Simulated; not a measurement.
Input:

Input:
```yaml
crystal:
  periodic: [false, false, false]
  atoms:
    - {symbol: O, position_ang: [-0.00000000, -0.00000000, -0.55280743]}
    - {symbol: O, position_ang: [0.00000000, 0.00000000, 0.55280743]}
basis:
  gaussian:
    orbitals: def2-TZVPD
hamiltonian:
  xc: {name: BHLYP}
total_charge: 1
magnetization: {spin_polarized: true, initial_magnetization: 1}
output: {forces: true}
```

**Question.** Predict the final energy.

**Answer.** -149.85241 Eh (BHLYP/def2-TZVPD). The basis has 80 functions.
